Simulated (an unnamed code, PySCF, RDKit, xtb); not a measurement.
**Which structure has the formula H2SO?**

Given the formula H2SO and nothing else, which arrangement of the atoms is the most stable in the gas at 298.15 K, and what are its properties?

Plan: many cheap relaxations first (GFN2-xTB), then density-functional screening, relaxation at PBE0-D4/def2-TZVP, vibrations and a final energy. The numbers are computed, not measured.

4 further runs of the same task are left out: 4 set aside as unsound or not needed.

## (1) Candidates

All bonding patterns within simple valence rules are listed by program: one Lewis structure each, at most two rings and one unusual centre or charged pair. O–O, O–halogen and N–halogen bonds and N–N–N chains are not drawn. That gives 1 candidate.

```tsv
label	SMILES	spin
c302	OS	singlet
```

Candidates are built by distance geometry, with a force field where one applies, in up to four conformers (letters a to d). 16 starts with atoms placed at random are added, to find patterns that the rules miss.

## (2) Cheap relaxation of all starts

All 17 starts are relaxed the same way. One of them, c211 (atoms placed at random), in full:

Contents of start.xyz:

```xyz
4
c211
O     -1.314870     0.264600    -0.496830
S      0.302350     0.417030    -0.584040
H      0.251190     1.090900    -1.563330
H     -0.932600     0.693240     0.608230
```

Run with:

```console
xtb start.xyz --gfn 2 --opt
```

The program printed (excerpt; [...] marks lines left out):

```text
* xtb version 6.7.1
[...]
          :  # basis functions                  16          :
[...]
          :  # electrons                        14          :
[...]
          :  Hamiltonian                  GFN2-xTB          :
[...]
          :  net charge                          0          :
          :  unpaired electrons                  0          :
[...]
   *** convergence criteria satisfied after 10 iterations ***
[...]
   *** GEOMETRY OPTIMIZATION CONVERGED AFTER 13 ITERATIONS ***
[...]
   *** convergence criteria satisfied after 3 iterations ***
[...]
         ::                     SUMMARY                     ::
         :::::::::::::::::::::::::::::::::::::::::::::::::::::
         :: total energy              -8.300176644877 Eh    ::
         :: gradient norm              0.000940452015 Eh/a0 ::
         :: HOMO-LUMO gap              3.690989698699 eV    ::
         ::.................................................::
         :: SCC energy                -8.328022661418 Eh    ::
         :: -> isotropic ES            0.020907112585 Eh    ::
         :: -> anisotropic ES         -0.001157028471 Eh    ::
         :: -> anisotropic XC          0.003046060645 Eh    ::
         :: -> dispersion             -0.000925832476 Eh    ::
         :: repulsion energy           0.027846016541 Eh    ::
         :: add. restraining           0.000000000000 Eh    ::
         :: total charge              -0.000000000000 e     ::
         :::::::::::::::::::::::::::::::::::::::::::::::::::::
[...]
         7        2.0000           -0.3785434             -10.3007 (HOMO)
         8                         -0.2429020              -6.6097 (LUMO)
[...]
     #   Z          covCN         q      C6AA      α(0)
     1   8 O        1.661    -0.375    20.362     6.092
     2  16 S        1.786    -0.082   144.460    20.230
     3   1 H        0.922     0.145     1.425     1.867
     4   1 H        0.814     0.312     0.685     1.300
[...]
     #   Z sym  total        # sym  WBO       # sym  WBO       # sym  WBO
 ---------------------------------------------------------------------------
     1   8 O    2.119 --     2 S    1.212     4 H    0.890
     2  16 S    2.185 --     1 O    1.212     3 H    0.961
     3   1 H    0.979 --     2 S    0.961
     4   1 H    0.903 --     1 O    0.890
 ---------------------------------------------------------------------------
[...]
molecular dipole:
                 x           y           z       tot (Debye)
 q only:        0.131       0.527       0.193
   full:       -0.087       0.716       0.262       1.951
molecular quadrupole (traceless):
[...]
          | TOTAL ENERGY               -8.300176644877 Eh   |
          | GRADIENT NORM               0.000940452015 Eh/α |
          | HOMO-LUMO GAP               3.690989698699 eV   |
           -------------------------------------------------
[...]
```

## (3) The minima found

17 of the 17 relaxations converged; 14 ended on a minimum already found. 3 distinct structures remain:

```tsv
label	start	SMILES after	spin	energy (kcal/mol)
c539	random and drawn	OS	singlet	0.0
c646	random	[O-][SH2+]	singlet	13.6
c509	random	[OH2+][S-]	singlet	41.2
```

## (4) Screening with a density functional

A choice of the minima (the low ones first, few conformers of a pattern, up to a cap) and the lowest that fell apart get a single point at r2SCAN-D4/def2-SVP on the tight-binding geometry, and one at HF/STO-3G for comparison. The lowest singlets are also tried as triplets at the same geometry (label ending in t). The first, c539:

Contents of input.yaml:

```yaml
crystal:
  periodic: [false, false, false]
  atoms:
    - {symbol: O, position_ang: [-0.239800, -1.122508, 0.392758]}
    - {symbol: S, position_ang: [-0.361395, -0.398061, -1.096226]}
    - {symbol: H, position_ang: [-0.277427, -0.450974, 1.083579]}
    - {symbol: H, position_ang: [-1.643988, -0.728987, -1.339241]}
basis:
  gaussian:
    orbitals: def2-SVP
scf:
  lower_state_search: off
hamiltonian:
  xc: {name: r2SCAN}
  dispersion: d4
```

Run with:

```console
dft run input.yaml --threads 1 --pin off --max-ram 2610MiB --events-out events.jsonl --progress --plain --runs-dir runs
```

The program printed:

```text
Warning: RAYON_NUM_THREADS=1 ignored (pool sized by the plan → 1); use --threads N
Functional definition: r2SCAN
  name "r2SCAN"
  parameter k0 = 0.174
  parameter k1 = 0.065
  parameter a1 = 4.9479
  exchange = r2scan_x(k0 = k0, k1 = k1, a1 = a1)
  correlation = r2scan_c
these checks for a lower state are left out or cut short: stability, starts, cluster_reference, orbital_swaps, neighbouring_geometries, increment
464 factors; their error is unknown
mean field evaluation 1: about -12904.0928 eV, gradient 4.1e1 eV
mean field evaluation 2: about -12893.5498 eV, gradient 8.2e1 eV
mean field evaluation 4: about -12907.0033 eV, gradient 2.2e0 eV
mean field evaluation 8: about -12906.9934 eV, gradient 1.7e-2 eV
mean field -12906.99337787 eV, -474.3232579625 hartree, gradient 4.2e-6 eV, S^2 0.000000; 0 other end points of the search recorded, 0 dependent functions left out
reference -12906.99338348 eV, -474.3232581686 hartree; 13, 13 occupied and 29, 29 virtual orbitals, 464 factors
Total energy: -12907.00148163 eV, -474.3235557701 hartree
Checks for a lower state left out: stability, starts, cluster_reference, orbital_swaps, neighbouring_geometries, increment
```

Run time: 1.8 s. Hardware: 1 thread of Intel Xeon at 2.50GHz (Skylake/Cascade Lake), shared host.

Relative energies in kcal/mol, each column from its lowest structure that stays in one piece:

```tsv
label	SMILES	spin	GFN2-xTB	HF/STO-3G	r2SCAN-D4/def2-SVP
c539	OS	singlet	0.0	0.0	0.0
c646	[O-][SH2+]	singlet	13.6	108.0	26.6
c509	[OH2+][S-]	singlet	41.2	52.4	36.9
c509t	[OH2+][S-]	triplet	–	–	59.1
c539t	OS	triplet	–	–	88.8
c646t	[O-][SH2+]	triplet	–	–	139.8
```

## (5) Third filter: density-functional geometries

3 candidates are relaxed at PBE0-D4/def2-TZVP (chosen among the lowest in one piece). The first, c539:

input.yaml, as its differences from that of step 4:

```diff
@@ -8,8 +8,5 @@
 basis:
-  gaussian:
-    orbitals: def2-SVP
-scf:
-  lower_state_search: off
-hamiltonian:
-  xc: {name: r2SCAN}
-  dispersion: d4
+  gaussian: {orbitals: def2-TZVP}
+hamiltonian: {xc: pbe0, dispersion: d4}
+scf: {lower_state_search: off}
+relax: {f_tol: 0.003}
```

Run with:

```console
dft run input.yaml --threads 1 --pin off --max-ram 2610MiB --events-out events.jsonl --progress --plain --runs-dir runs
```

The program printed (excerpt; [...] marks lines left out):

```text
Warning: RAYON_NUM_THREADS=1 ignored (pool sized by the plan → 1); use --threads N
[...]
Functional definition: PBE0
  name "PBE0"
[...]
510 factors; their error is unknown
[...]
mean field -12909.40705101 eV, -474.4119588141 hartree, gradient 7.4e-6 eV, S^2 0.000000; 0 other end points of the search recorded, 0 dependent functions left out
[...]
reference -12909.40706973 eV, -474.4119595021 hartree; 13, 13 occupied and 67, 67 virtual orbitals, 510 factors
relax step   1: F+E_penalty+E_count = -12909.43702372 eV  Δ(F+E_penalty+E_count) = +0.000e0 eV  max|allowed force component| = 2.075e-1 eV/Å  Δτ_max = 0.0000 Å  (14 SCF iters, accepted)
[...]
relax step   4: F+E_penalty+E_count = -12909.45322907 eV  Δ(F+E_penalty+E_count) = -1.749e-4 eV  max|allowed force component| = 2.244e-2 eV/Å  Δτ_max = 0.0027 Å  (22 SCF iters, accepted)
[...]
relax step   5: F+E_penalty+E_count = -12909.45324548 eV  Δ(F+E_penalty+E_count) = -1.641e-5 eV  max|allowed force component| = 1.689e-3 eV/Å  Δτ_max = 0.0009 Å  (22 SCF iters, accepted)
Total energy: -12909.45326420 eV, -474.4136571175 hartree
Atom 0 at    -0.172679    -1.127219     0.390941 Å, force     0.000222    -0.001689    -0.001042 eV/Å
Atom 1 at    -0.347317    -0.427189    -1.100365 Å, force     0.000229     0.000354     0.000156 eV/Å
Atom 2 at    -0.347787    -0.448905     1.051204 Å, force    -0.000407     0.001458     0.000616 eV/Å
Atom 3 at    -1.654827    -0.697217    -1.300910 Å, force    -0.000044    -0.000123     0.000270 eV/Å
Dipole moment:    -0.245251     0.228630     0.150854 e Å
Checks for a lower state left out: stability, starts, cluster_reference, orbital_swaps, neighbouring_geometries, increment
```

Wall time 12 s (1 thread of Intel Xeon at 2.50GHz (Skylake/Cascade Lake), shared host).

Energy change by step (eV): 0.0000, -0.0123, -0.0160, -0.0162, -0.0162.

After the run. Bond lengths: O1–S2 1.657 Å, O1–H3 0.963 Å, S2–H4 1.350 Å. Angles: O1–S2–H4 98.7°, S2–O1–H3 107.5°.

## (6) Ranking at PBE0-D4/def2-TZVP

```tsv
label	spin	r2SCAN-D4/def2-SVP (kcal/mol)	PBE0-D4/def2-TZVP, relaxed (kcal/mol)	time
c539	singlet	0.0	0.0	12 s
c646	singlet	26.6	16.1	17 s
c509	singlet	36.9	39.5	17 s
```

c539: Bond lengths: O1–S2 1.657 Å, O1–H3 0.963 Å, S2–H4 1.350 Å. Angles: O1–S2–H4 98.7°, S2–O1–H3 107.5°.

c646: Bond lengths: O1–S2 1.476 Å, S2–H3 1.382 Å, S2–H4 1.382 Å. Angles: O1–S2–H3 108.8°, O1–S2–H4 108.8°, H3–S2–H4 87.1°.

c509: Bond lengths: O1–S2 1.887 Å, O1–H3 0.966 Å, O1–H4 0.966 Å. Angles: S2–O1–H3 104.5°, S2–O1–H4 104.5°, H3–O1–H4 107.7°.

## (7) Vibrations and thermal terms

The lowest few in one piece go on as finalists. Harmonic vibrations at PBE0-D4/def2-TZVP test each finalist and give the zero-point energy and the thermal terms. The first, c539:

Contents of input.yaml:

```yaml
crystal:
  periodic: [false, false, false]
  atoms:
    - {symbol: O, position_ang: [-0.172679, -1.127219, 0.390941]}
    - {symbol: S, position_ang: [-0.347317, -0.427189, -1.100365]}
    - {symbol: H, position_ang: [-0.347787, -0.448905, 1.051204]}
    - {symbol: H, position_ang: [-1.654827, -0.697217, -1.300910]}
basis:
  gaussian:
    orbitals: def2-TZVP
hamiltonian:
  xc: {name: PBE0}
  dispersion: d4
scf:
  lower_state_search: "off"
phonons: {}
```

Run with:

```console
dft run input.yaml --threads 1 --pin off --max-ram 2610MiB --events-out events.jsonl --progress --plain --runs-dir runs
```

The program printed (excerpt; [...] marks lines left out):

```text
Warning: RAYON_NUM_THREADS=1 ignored (pool sized by the plan → 1); use --threads N
[... 2 set-up lines as earlier in the session ...]
[...]
510 factors; their error is unknown
[...]
mean field -12909.42322063 eV, -474.4125530366 hartree, gradient 7.6e-6 eV, S^2 0.000000; 0 other end points of the search recorded, 0 dependent functions left out
[...]
reference -12909.42323949 eV, -474.4125537299 hartree; 13, 13 occupied and 67, 67 virtual orbitals, 510 factors
[...]
510 factors; their error is unknown
mean field -12909.42320477 eV, -474.4125524538 hartree, gradient 2.9e-6 eV, S^2 0.000000; 0 other end points of the search recorded, 0 dependent functions left out
[...]
reference -12909.42322363 eV, -474.4125531472 hartree; 13, 13 occupied and 67, 67 virtual orbitals, 510 factors
[...]
510 factors; their error is unknown
[...]
510 factors; their error is unknown
mean field -12909.42320964 eV, -474.4125526329 hartree, gradient 2.9e-6 eV, S^2 0.000000; 0 other end points of the search recorded, 0 dependent functions left out
[...]
reference -12909.42322850 eV, -474.4125533262 hartree; 13, 13 occupied and 67, 67 virtual orbitals, 510 factors
Total energy: -12909.45326705 eV, -474.4136572224 hartree
Atom 0 at    -0.172679    -1.127219     0.390941 Å, force     0.000197    -0.001686    -0.001050 eV/Å
Atom 1 at    -0.347317    -0.427189    -1.100365 Å, force     0.000242     0.000365     0.000135 eV/Å
Atom 2 at    -0.347787    -0.448905     1.051204 Å, force    -0.000400     0.001456     0.000629 eV/Å
Atom 3 at    -1.654827    -0.697217    -1.300910 Å, force    -0.000039    -0.000135     0.000286 eV/Å
Dipole moment:    -0.245250     0.228629     0.150854 e Å
Vibrations: 495.16 805.41 1032.31 1199.74 2637.51 3831.46 cm⁻¹, zero-point energy 0.620020 eV
Checks for a lower state left out: stability, starts, cluster_reference, orbital_swaps, neighbouring_geometries, increment
```

It took 60 s on 1 thread of Intel Xeon at 2.50GHz (Skylake/Cascade Lake), shared host.

## (8) Zero-point energy and free-energy terms

At 298.15 K and 1 atm, ideal gas, rigid rotor and harmonic oscillator:

```tsv
label	SMILES	spin	point group	lowest mode (cm⁻¹)	zero-point (kcal/mol)	G − E (kcal/mol)
c539	OS	singlet	C1	495	14.3	-0.8
c646	[O-][SH2+]	singlet	Cs	1001	13.2	-1.4
c509	[OH2+][S-]	singlet	Cs	510	16.0	1.2
```

Chiral structures get −RT ln 2 for their mirror image.

## (9) Energies at the top level

Single points at CCSD(T)/def2-TZVPP on the refined geometries decide the order.

c539, CCSD(T)/def2-TZVPP:

input.yaml, as its differences from that of step 7:

```diff
@@ -8,9 +8,3 @@
 basis:
-  gaussian:
-    orbitals: def2-TZVP
-hamiltonian:
-  xc: {name: PBE0}
-  dispersion: d4
-scf:
-  lower_state_search: "off"
-phonons: {}
+  gaussian: {orbitals: def2-TZVPP}
+correlation: {method: ccsd_t, frozen_orbitals: {H: 0, O: 1, S: 5}}
```

Run with:

```console
dft run input.yaml --threads 1 --pin off --max-ram 2610MiB --events-out events.jsonl --progress --plain --runs-dir runs
```

The program printed (excerpt; [...] marks lines left out):

```text
Warning: RAYON_NUM_THREADS=1 ignored (pool sized by the plan → 1); use --threads N
Functional definition: HF
  name "HF"
[...]
598 factors; integrals over basis functions are off by at most 1.1e-3 eV
[...]
mean field -12886.55840972 eV, -473.5722867342 hartree, gradient 1.6e-6 eV, S^2 0.000000; 0 other end points of the search recorded, 0 dependent functions left out
6 core orbitals not correlated: weight in the atoms' cores, before any rotation towards them, 1.000 or more for the frozen orbitals, at most 0.000 for the correlated occupied ones
reference -12886.55840972 eV, -473.5722867342 hartree; 7, 7 occupied and 88, 88 virtual orbitals, 598 factors
second order -11.50511800 eV of doubles, -0.00000000 eV of singles
cycle   1  -11.74181838 eV  change   -2.4e-1 eV  update   7.4e-2
[...]
cycle  10  -12.10551729 eV  change    1.7e-5 eV  update   1.6e-5
perturbative correction -0.46685069 eV, -0.0171564465 hartree
Total energy: -12899.13077770 eV, -474.0343127357 hartree
```

Run time: 9.4 s. Hardware: 1 thread of Intel Xeon at 2.50GHz (Skylake/Cascade Lake), shared host.

## (10) c646 at CCSD(T)/def2-TZVPP

Contents of input.yaml:

```yaml
basis:
  gaussian:
    orbitals: def2-TZVPP
crystal:
  periodic: [false, false, false]
  atoms:
    - {symbol: O, position_ang: [-1.166170, -0.146752, -0.755265]}
    - {symbol: S, position_ang: [0.121459, 0.453458, -0.354031]}
    - {symbol: H, position_ang: [-0.118698, 1.427643, 0.595762]}
    - {symbol: H, position_ang: [0.668348, -0.305510, 0.662683]}
correlation:
  method: ccsd_t
  frozen_orbitals: {H: 0, O: 1, S: 5}
```

Run with:

```console
dft run input.yaml --threads 1 --pin off --max-ram 2610MiB --events-out events.jsonl --progress --plain --runs-dir runs
```

The program printed (excerpt; [...] marks lines left out):

```text
Warning: RAYON_NUM_THREADS=1 ignored (pool sized by the plan → 1); use --threads N
[... 2 set-up lines as earlier in the session ...]
[...]
597 factors; integrals over basis functions are off by at most 6.6e-4 eV
[...]
mean field -12885.58338630 eV, -473.5364552846 hartree, gradient 1.4e-6 eV, S^2 0.000000; 0 other end points of the search recorded, 0 dependent functions left out
6 core orbitals not correlated: weight in the atoms' cores, before any rotation towards them, 1.000 or more for the frozen orbitals, at most 0.000 for the correlated occupied ones
reference -12885.58338630 eV, -473.5364552846 hartree; 7, 7 occupied and 88, 88 virtual orbitals, 597 factors
second order -11.70612536 eV of doubles, -0.00000000 eV of singles
cycle   1  -11.75242413 eV  change   -4.6e-2 eV  update   9.4e-2
[...]
cycle  10  -12.18443468 eV  change    1.7e-5 eV  update   1.5e-5
perturbative correction -0.51131171 eV, -0.0187903588 hartree
Total energy: -12898.27913269 eV, -474.0030153589 hartree
```

Wall time 9.1 s (1 thread of Intel Xeon at 2.50GHz (Skylake/Cascade Lake), shared host).

For c509 the log finds that unrestricted Hartree-Fock orbitals lie lower, a sign to watch the closed-shell reference there.

## (11) Putting it together

Energies in kcal/mol from c539; G adds the thermal terms to the CCSD(T)/def2-TZVPP energy. The columns left of the relaxed level are at the tight-binding geometries.

```tsv
label	SMILES	spin	GFN2-xTB	HF/STO-3G	r2SCAN-D4/def2-SVP	PBE0-D4/def2-TZVP	HF/def2-TZVPP	MP2/def2-TZVPP	CCSD(T)/def2-TZVPP	G	share at equilibrium	T1
c539	OS	singlet	0.0	0.0	0.0	0.0	0.0	0.0	0.0	0.0	100.0 %	0.012
c646	[O-][SH2+]	singlet	13.6	108.0	26.6	16.1	22.5	17.8	19.6	19.1	< 0.1 %	0.017
c509	[OH2+][S-]	singlet	41.2	52.4	36.9	39.5	33.7	38.3	36.2	38.3	< 0.1 %	0.012
```

Lowest found: c539, `OS`, a singlet of point group C1. Bond lengths: O1–S2 1.657 Å, O1–H3 0.963 Å, S2–H4 1.350 Å. Angles: O1–S2–H4 98.7°, S2–O1–H3 107.5°.

```xyz
4

O    -0.1727   -1.1272    0.3909
S    -0.3473   -0.4272   -1.1004
H    -0.3478   -0.4489    1.0512
H    -1.6548   -0.6972   -1.3009
```

## (12) Density, orbitals and dipole (PBE0/def2-TZVPD)

Contents of input.yaml:

```yaml
crystal:
  periodic: [false, false, false]
  atoms:
    - {symbol: O, position_ang: [-0.172679, -1.127219, 0.390941]}
    - {symbol: S, position_ang: [-0.347317, -0.427189, -1.100365]}
    - {symbol: H, position_ang: [-0.347787, -0.448905, 1.051204]}
    - {symbol: H, position_ang: [-1.654827, -0.697217, -1.300910]}
basis:
  gaussian: {orbitals: def2-TZVPD}
hamiltonian: {xc: pbe0}
output: {forces: true, orbitals: {seedname: orbitals}}
```

Run with:

```console
dft run input.yaml --threads 1 --pin off --max-ram 2610MiB --events-out events.jsonl --progress --plain --runs-dir runs
```

The program printed (excerpt; [...] marks lines left out):

```text
Warning: RAYON_NUM_THREADS=1 ignored (pool sized by the plan → 1); use --threads N
[... 2 set-up lines as earlier in the session ...]
[...]
601 factors; their error is unknown
[...]
mean field -12909.49946768 eV, -474.4153550642 hartree, gradient 3.6e-5 eV, S^2 0.000000; 0 other end points of the search recorded, 0 dependent functions left out
[...]
reference -12909.49950797 eV, -474.4153565449 hartree; 13, 13 occupied and 91, 91 virtual orbitals, 601 factors
Total energy: -12909.49950797 eV, -474.4153565449 hartree
Atom 0 at    -0.172679    -1.127219     0.390941 Å, force    -0.001327     0.001180    -0.003030 eV/Å
Atom 1 at    -0.347317    -0.427189    -1.100365 Å, force    -0.006454    -0.001966    -0.023665 eV/Å
Atom 2 at    -0.347787    -0.448905     1.051204 Å, force     0.002325     0.000174     0.028586 eV/Å
Atom 3 at    -1.654827    -0.697217    -1.300910 Å, force     0.005456     0.000612    -0.001891 eV/Å
Dipole moment:    -0.222406     0.201074     0.150085 e Å
```

Run time: 4.5 s. Hardware: 1 thread of Intel Xeon at 2.50GHz (Skylake/Cascade Lake), shared host.

## (13) Frequencies after a tight-binding relaxation (GFN2-xTB)

Contents of start.xyz:

```xyz
4
c539
O     -0.172679    -1.127219     0.390941
S     -0.347317    -0.427189    -1.100365
H     -0.347787    -0.448905     1.051204
H     -1.654827    -0.697217    -1.300910
```

Run with:

```console
xtb start.xyz --gfn 2 --ohess tight
```

The program printed (excerpt; [...] marks lines left out):

```text
* xtb version 6.7.1
[...]
          :  # basis functions                  16          :
[...]
          :  # electrons                        14          :
[...]
          :  Hamiltonian                  GFN2-xTB          :
[...]
          :  net charge                          0          :
          :  unpaired electrons                  0          :
[...]
   *** convergence criteria satisfied after 10 iterations ***
[...]
   *** GEOMETRY OPTIMIZATION CONVERGED AFTER 7 ITERATIONS ***
[...]
   *** convergence criteria satisfied after 3 iterations ***
[...]
         ::                     SUMMARY                     ::
         :::::::::::::::::::::::::::::::::::::::::::::::::::::
         :: total energy              -8.300178115488 Eh    ::
         :: gradient norm              0.000114971451 Eh/a0 ::
         :: HOMO-LUMO gap              3.690167700958 eV    ::
         ::.................................................::
         :: SCC energy                -8.328011773173 Eh    ::
         :: -> isotropic ES            0.020914839161 Eh    ::
         :: -> anisotropic ES         -0.001154999215 Eh    ::
         :: -> anisotropic XC          0.003043661906 Eh    ::
         :: -> dispersion             -0.000925770510 Eh    ::
         :: repulsion energy           0.027833657686 Eh    ::
         :: add. restraining           0.000000000000 Eh    ::
         :: total charge              -0.000000000000 e     ::
         :::::::::::::::::::::::::::::::::::::::::::::::::::::
[...]
         7        2.0000           -0.3785106             -10.2998 (HOMO)
         8                         -0.2428994              -6.6096 (LUMO)
[...]
     #   Z          covCN         q      C6AA      α(0)
     1   8 O        1.661    -0.375    20.361     6.091
     2  16 S        1.786    -0.083   144.468    20.231
     3   1 H        0.814     0.312     0.686     1.300
     4   1 H        0.922     0.145     1.423     1.866
[...]
molecular dipole:
                 x           y           z       tot (Debye)
 q only:       -0.391       0.391       0.164
   full:       -0.541       0.352       0.417       1.953
molecular quadrupole (traceless):
[...]
          | TOTAL ENERGY               -8.300178115488 Eh   |
          | TOTAL ENTHALPY             -8.275481970680 Eh   |
          | TOTAL FREE ENERGY          -8.303440973263 Eh   |
          | GRADIENT NORM               0.000114987615 Eh/α |
[...]
```

[end of part 1 of 2]
